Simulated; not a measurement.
Input file:

```yaml
crystal:
  periodic: [false, false, false]
  atoms:
    - {symbol: F, position_ang: [0.000000, 1.110576, -0.263599]}
    - {symbol: O, position_ang: [0.000000, 0.000000, 0.626020]}
    - {symbol: F, position_ang: [0.000000, -1.110576, -0.263599]}
basis:
  gaussian: {orbitals: STO-3G}
magnetization: {spin_polarized: false}
correlation: {method: ccsdtq, electrons: outside_noble_gas}
```

```sh
$ dft run in.yaml --threads 1 --pin off --events-out ev --progress --plain --max-ram 3956MiB --backend cpu
```

The program prints:

```
250 factors; integrals over basis functions are off by at most 5.6e-8 eV
mean field evaluation 1: about -7339.0442 eV, gradient 2.3e1 eV
mean field evaluation 2: about -7339.2196 eV, gradient 2.3e1 eV
mean field evaluation 4: about -7341.2365 eV, gradient 1.3e0 eV
mean field evaluation 8: about -7341.2470 eV, gradient 2.7e-4 eV
mean field evaluation 16: about -7341.2469 eV, gradient 6.7e-2 eV
mean field -7341.24697649 eV, -269.7858503102 hartree, gradient 1.9e-6 eV, S^2 0.000000; 0 other end points of the search recorded, 0 dependent functions left out; unrestricted orbitals would lower it
3 core orbitals not correlated: weight in the atoms' cores, before any rotation towards them, 1.000 or more for the frozen orbitals, at most 0.000 for the correlated occupied ones
reference -7341.24697649 eV, -269.7858503102 hartree; 10, 10 occupied and 2, 2 virtual orbitals, 250 factors
second order -2.59188063 eV of doubles, -0.00000000 eV of singles
cycle   1  -3.25211442 eV  change   -6.6e-1 eV  update   7.7e-2
cycle   2  -3.69118377 eV  change   -4.4e-1 eV  update   3.6e-2
cycle   3  -3.74549713 eV  change   -5.4e-2 eV  update   1.6e-2
cycle   4  -3.75458048 eV  change   -9.1e-3 eV  update   6.8e-3
cycle   5  -3.75953760 eV  change   -5.0e-3 eV  update   3.8e-3
cycle   6  -3.76175238 eV  change   -2.2e-3 eV  update   1.7e-3
cycle   7  -3.76181405 eV  change   -6.2e-5 eV  update   8.3e-4
cycle   8  -3.76146947 eV  change    3.4e-4 eV  update   4.4e-4
cycle   9  -3.76203864 eV  change   -5.7e-4 eV  update   2.0e-4
cycle  10  -3.76201546 eV  change    2.3e-5 eV  update   7.1e-5
cycle  11  -3.76203911 eV  change   -2.4e-5 eV  update   3.7e-5
cycle  12  -3.76202449 eV  change    1.5e-5 eV  update   1.6e-5
cycle  13  -3.76200286 eV  change    2.2e-5 eV  update   8.3e-6
cycle  14  -3.76200921 eV  change   -6.3e-6 eV  update   4.2e-6
cycle  15  -3.76201143 eV  change   -2.2e-6 eV  update   1.7e-6
cycle  16  -3.76201322 eV  change   -1.8e-6 eV  update   7.4e-7
Total energy: -7345.00898972 eV, -269.9241017461 hartree
```

For the same geometry and basis full CI lies 0.0 meV higher.

Ran on 1 thread of AMD EPYC 7R13, shared host: 8.5 s wall, 0.27 GiB peak host memory.
